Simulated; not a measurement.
Program: an electronic-structure code. Geometries: PBE0-D4/def2-TZVP. ΔE: electronic, gas phase. CCSD(T)/CBS is the MP2 limit (def2-TZVPP, def2-QZVPP) plus CCSD(T) − MP2 in def2-TZVPP, frozen cores. Double bonds are as drawn, so ΔE can hold a change between cis and trans. Functionals use def2-TZVPP. B3LYP here is the variant with VWN-RPA as its local correlation; programs differ in this. Each species was taken in one conformer, which may not be the lowest.

Consider the formal exchange of groups at a C–N bond: `NCNCN` + `O/C=C\F` → `NC/C(O)=C\F` + `NCN`.

```json
{"level": "r2SCAN-D4", "ΔE (kJ/mol)": "-31.0"}
{"level": "B3LYP-D4", "ΔE (kJ/mol)": "-29.6"}
{"level": "ωB97X-V", "ΔE (kJ/mol)": "-30.1"}
{"level": "r2SCAN", "ΔE (kJ/mol)": "-30.9"}
{"level": "MP2/def2-TZVPP", "ΔE (kJ/mol)": "-32.0"}
{"level": "SCS-MP2/def2-TZVPP", "ΔE (kJ/mol)": "-28.6"}
{"level": "SCS-MP2/def2-QZVPP", "ΔE (kJ/mol)": "-27.9"}
{"level": "CCSD/CBS(def2)", "ΔE (kJ/mol)": "-28.0"}
```

Problem. What does CCSD(T)/CBS give? (Best estimate.)

Solution. The program gave: -29.2 kJ/mol. The listed levels differ from it by -1.8, -0.4, -0.9, -1.7, -2.8, 0.6, 1.3, 1.2 kJ/mol.

Largest T1 diagnostic among the species: 0.013.

In def2-TZVPP, CCSD(T) changes the Hartree–Fock value by −9.9 kJ/mol (the triples alone add −1.2 kJ/mol) and MP2 changes it by −12.1 kJ/mol.

CCSD(T)/CBS has its own doubt, a few kJ/mol and more with outer-core shells, so smaller differences from it don't rank the levels.

Wall-clock times of runs on species here (7 to 14 atoms): PBE0-D4/def2-TZVPP single point (4 runs), 1.9 to 2.9 s each; r2SCAN-D4/def2-TZVPP single point (4 runs), 3.6 to 4.9 s each; PBE0-D4/def2-TZVP relaxation (4 runs), 14 to 36 s each; CCSD(T)/def2-TZVPP single point (4 runs), 33 s to 4.9 min each. They ran on 2 to 4 threads of Arm Neoverse V1 or Arm Neoverse V2. The hosts were shared, so the times are rough. The program was a development build.
